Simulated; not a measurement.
A barrier at the coupled-cluster level

Start structure (CH₄FNOS, closed shell), relaxed at PBE0-D4/def2-TZVP:

H1  (-0.877, 0.609, -1.071)
O2  (-0.751, -0.307, -0.730)
C3  (0.150, -0.303, 0.228)
N4  (0.361, -1.519, 0.727)
S5  (0.960, 1.050, 0.785)
H6  (-0.039, 2.148, -0.526)
F7  (-0.687, 2.270, -1.243)
H8  (1.029, -1.639, 1.466)
H9  (-0.146, -2.308, 0.365)
(Å)

The step: CH₃NOS ([NH2][C]([OH])[S]) + HF → CH₃NOS ([NH2][C]([O])[SH]) + HF; bonds formed: H1–F7, S5–H6; bonds broken: H1–O2, H6–F7. Computed with an electronic-structure code (basis: def2-TZVPP and def2-QZVPP); correlated methods freeze the cores. Extrapolation: Hartree–Fock as exp(−7.88 √X), correlation as X^−2.97. Energies below are by CCSD(T) at an estimated basis limit (MP2 extrapolated from triple and quadruple zeta, plus CCSD(T) − MP2 in triple zeta).

(1) What are the electronic barrier and the energy of the step, from the start structure to the end structure? (Judge from chemistry; the value comes from the calculation.)

T1 diagnostic: at most 0.016.

## Answers

(1) Computed: Barrier 0.460 eV; step energy -0.028 eV (downhill); reverse barrier, their difference, 0.488 eV. Barrier and step energy count from the start structure, the reverse barrier from the end structure.

The saddle point: One imaginary mode of 1109i cm⁻¹.
```
 pair  start (Å)  saddle (Å)  end (Å)
H1–F7       1.68        1.19     0.96
S5–H6       1.98        1.51     1.35
H1–O2       0.98        1.15     1.56
H6–F7       0.97        1.29     2.04
```

Zero-point energy (harmonic, PBE0-D4): ZPE is 1.685 eV at the start and 1.525 eV at the saddle, so the barrier goes from 0.460 to 0.300 eV.

Labels in which every atom is bracketed show which atoms are joined, not bond orders.

For scale, one of the runs: CCSD(T)/def2-TZVPP, 222 basis functions (an equivalent command: `dft run in.yaml --threads 4`). Time: 110 s of wall clock on 4 CPU threads; the host was shared. Peak host memory: 3.7 GiB.
